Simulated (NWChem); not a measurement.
NWChem input wanted

C2HF3: 6 atoms, total charge 0, spin state singlet. SMILES: `FC=C(F)F`. The coordinates come from a PBE0-D4/def2-TZVP relaxation.

```jsonl
{"atom": "F", "x (Å)": "-0.8860", "y (Å)": "-0.7756", "z (Å)": "1.3119"}
{"atom": "C", "x (Å)": "-0.3533", "y (Å)": "0.1816", "z (Å)": "0.5536"}
{"atom": "C", "x (Å)": "0.3427", "y (Å)": "-0.1213", "z (Å)": "-0.5266"}
{"atom": "F", "x (Å)": "0.5778", "y (Å)": "-1.3341", "z (Å)": "-0.9553"}
{"atom": "F", "x (Å)": "0.8855", "y (Å)": "0.7870", "z (Å)": "-1.3031"}
{"atom": "H", "x (Å)": "-0.5246", "y (Å)": "1.1984", "z (Å)": "0.8734"}
```

Settings wanted:

| Setting | Value |
| --- | --- |
| task | properties |
| method | DFT |
| functional | B3LYP |
| dispersion | none |
| basis set | 6-311+G** |
| reference | RKS |
| integration grid | lebedev 20 3 |
| SCF convergence threshold | 1e-08 |
| iteration cap | 100 |
| module | dft |
| properties | dipole quadrupole mulliken |
| d and f functions | spherical |

Q: Give an NWChem 7.3.0 job that does this.

A: This one ran through:

c2hf3.nw:
```
start c2hf3
title "C2HF3"
memory 2200 mb
geometry noautosym nocenter noautoz
 F       -0.886000      -0.775600       1.311900
 C       -0.353300       0.181600       0.553600
 C        0.342700      -0.121300      -0.526600
 F        0.577800      -1.334100      -0.955300
 F        0.885500       0.787000      -1.303100
 H       -0.524600       1.198400       0.873400
end
basis spherical bse
 * library 6-311+G**
end
dft
 xc b3lyp
 grid lebedev 20 3
 convergence energy 1e-08
 iterations 100
 mulliken
 noprint "final vectors analysis"
end
property
 dipole
 quadrupole
 mulliken
end
task dft property
```

```bash
$ nwchem c2hf3.nw > c2hf3.out
```

Calculated total energy: -361.69664 Eh.

Run time: the NWChem run behind this (6 atoms in its input) took 15 s on one thread of Intel Xeon Platinum 8488C (Sapphire Rapids). The host was shared with other jobs, which can slow a run.
